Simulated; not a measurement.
Saddle point of C2H2ClF3, closed shell (C₂H₂ClF₃ (FCC(F)(F)Cl) → C₂HClF₂ (FC=C(F)Cl) + HF; bonds formed: F1–H8; bonds broken: F1–C2, C5–H8), PBE0-D4/def2-TZVP structure:

```
atom    x (Å)    y (Å)    z (Å)
  F1  -1.7814   0.1575  -0.1927
  C2   0.0027  -0.6848   0.0904
 Cl3   0.1035  -1.7212  -1.2197
  F4  -0.3084  -1.2264   1.2197
  C5   0.5258   0.6360   0.0921
  F6   1.2591   0.9822  -0.9912
  H7   0.9532   0.9671   1.0357
  H8  -0.7544   0.8896  -0.0343
```

Energies are electronic, without zero-point energy. Barriers and step energies count from the start structure reached by relaxing down the imaginary mode; all methods use the PBE0-D4 structures, on which another method's saddle can fall below an end. Program: an electronic-structure code. Basis: def2-TZVPP, with def2-QZVPP for the basis limit. Cores are frozen in the correlated methods. B3LYP uses VWN-RPA correlation. Extrapolation: Hartree–Fock as exp(−7.88 √X), correlation as X^−2.97.

```csv
method,barrier (kcal/mol),step energy (kcal/mol)
SPW92,62.43,28.53
PBE-D4,63.39,22.67
BLYP-D4,?,19.82
r2SCAN-D4,69.76,26.96
B97M-V,?,26.70
PBE0-D4,73.49,26.46
B3LYP-D4,71.28,23.35
r2SCAN0-D4,77.01,28.97
BHLYP-D4,82.04,28.14
CAM-B3LYP-D4,75.12,27.04
wB97X-V,77.51,29.64
wB97M-V,75.22,27.29
B2PLYP,74.02,24.36
PBE-QIDH,?,28.44
RPA on PBE,76.34,25.84
HF,95.58,30.46
MP2,77.95,24.87
CCSD,83.18,26.42
CCSD(T),78.93,25.34
```

(1) Fill in the withheld barriers. (Judge from chemistry; the value comes from the calculation.)

No T1 diagnostic of these runs exceeds 0.018.

## Answers

(1) By the calculation: BLYP-D4 63.06; B97M-V 73.23; PBE-QIDH 79.44 kcal/mol. Each is the energy of the saddle less that of the start structure, by the same method.

For comparison, the barrier by CCSD(T) at an estimated basis limit (MP2 extrapolated from triple and quadruple zeta, plus CCSD(T) − MP2 in triple zeta) is 78.20 kcal/mol.

For scale, one of the runs: CCSD(T)/def2-TZVPP, 225 basis functions, launched by `dft run in.yaml --threads 4 --pin off --events-out ev --progress --plain --max-ram 9574MiB`. Hardware: 4 CPU threads of a Oxide Virtual Turin-like, shared host. Wall time 2.6 min; peak host memory 4.1 GiB.
